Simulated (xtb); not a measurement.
xtb input (GFN2-xTB):

```bash
xtb mol.xyz --gfn 2 --sp --chrg 1 --uhf 0
```
mol.xyz:
```
7

C     -0.00159204    -0.00021295    -0.45999677
C      0.00380641     0.00050915     1.09980700
F     -0.02191591     1.25327827    -0.84171461
F      1.09229255    -0.61076651    -0.84470792
F     -1.07911077    -0.64368004    -0.83717749
N      0.00772575     0.00103340     2.23224164
H      0.01124075     0.00150357     3.24784744
```

End of the output:

```
         :::::::::::::::::::::::::::::::::::::::::::::::::::::
         ::                     SUMMARY                     ::
         :::::::::::::::::::::::::::::::::::::::::::::::::::::
         :: total energy             -21.318456861313 Eh    ::
         :: gradient norm              0.026046780732 Eh/a0 ::
         :: HOMO-LUMO gap              4.579114905481 eV    ::
         ::.................................................::
         :: SCC energy               -21.499527316781 Eh    ::
         :: -> isotropic ES            0.196962234061 Eh    ::
         :: -> anisotropic ES         -0.012242865680 Eh    ::
         :: -> anisotropic XC          0.004507551504 Eh    ::
         :: -> dispersion             -0.002641719603 Eh    ::
         :: repulsion energy           0.181070455468 Eh    ::
         :: add. restraining           0.000000000000 Eh    ::
         :: total charge               1.000000000000 e     ::
         :::::::::::::::::::::::::::::::::::::::::::::::::::::

           -------------------------------------------------
          |                Property Printout                |
           -------------------------------------------------

    * Orbital Energies and Occupations

         #    Occupation            Energy/Eh            Energy/eV
      -------------------------------------------------------------
         1        2.0000           -1.1186642             -30.4404
       ...           ...                  ...                  ...
         5        2.0000           -0.9621458             -26.1813
         6        2.0000           -0.8932830             -24.3075
         7        2.0000           -0.8779848             -23.8912
         8        2.0000           -0.8779848             -23.8912
         9        2.0000           -0.8774889             -23.8777
        10        2.0000           -0.8498720             -23.1262
        11        2.0000           -0.8498720             -23.1262
        12        2.0000           -0.7750103             -21.0891
        13        2.0000           -0.7750103             -21.0891
        14        2.0000           -0.7637481             -20.7826
Note: The following floating-point exceptions are signalling: IEEE_DENORMAL
normal termination of xtb
        15        2.0000           -0.7637481             -20.7826
        16        2.0000           -0.7626892             -20.7538
        17        2.0000           -0.7529428             -20.4886 (HOMO)
        18                         -0.5846634             -15.9095 (LUMO)
        19                         -0.5846634             -15.9095
        20                         -0.3834489             -10.4342
        21                         -0.1738478              -4.7306
        22                         -0.1255213              -3.4156
        23                         -0.0684814              -1.8635
        24                         -0.0684814              -1.8635
        25                          0.9362611              25.4770
      -------------------------------------------------------------
                  HL-Gap            0.1682794 Eh            4.5791 eV
             Fermi-level           -0.6688031 Eh          -18.1991 eV

     #   Z          covCN         q      C6AA      α(0)
     1   6 C        3.325     0.549    16.621     6.481
     2   6 C        1.892     0.211    26.158     8.260
     3   9 F        0.792    -0.098    10.236     3.779
     4   9 F        0.792    -0.098    10.236     3.779
     5   9 F        0.792    -0.098    10.236     3.779
     6   7 N        1.770     0.141    19.442     6.529
     7   1 H        0.860     0.395     0.489     1.096

 Mol. C6AA /au·bohr⁶  :        562.201033
 Mol. C8AA /au·bohr⁸  :      12415.379855
 Mol. α(0) /au        :         33.703314

Wiberg/Mayer (AO) data.
largest (>0.10) Wiberg bond orders for each atom

 ---------------------------------------------------------------------------
     #   Z sym  total        # sym  WBO       # sym  WBO       # sym  WBO
 ---------------------------------------------------------------------------
     1   6 C    3.906 --     5 F    1.006     3 F    1.006     4 F    1.006
                             2 C    0.864
     2   6 C    3.863 --     6 N    2.845     1 C    0.864
     3   9 F    1.191 --     1 C    1.006
     4   9 F    1.191 --     1 C    1.006
     5   9 F    1.191 --     1 C    1.006
     6   7 N    3.735 --     2 C    2.845     7 H    0.814
     7   1 H    0.844 --     6 N    0.814
 ---------------------------------------------------------------------------

Topologies differ in total number of bonds
Writing topology from bond orders to xtbtopo.mol

molecular dipole:
                 x           y           z       tot (Debye)
 q only:        0.012       0.002       3.444
   full:        0.012       0.002       3.611       9.179
molecular quadrupole (traceless):
                xx          xy          yy          xz          yz          zz
 q only:       -9.386       0.000      -9.386       0.097       0.013      18.772
  q+dip:      -11.185       0.000     -11.185       0.116       0.016      22.371
   full:      -10.035       0.000     -10.035       0.104       0.014      20.070

           -------------------------------------------------
          | TOTAL ENERGY              -21.318456861313 Eh   |
          | GRADIENT NORM               0.026046780732 Eh/α |
          | HOMO-LUMO GAP               4.579114905481 eV   |
           -------------------------------------------------

------------------------------------------------------------------------
------------------------------------------------------------------------
 total:
 SCF:
```
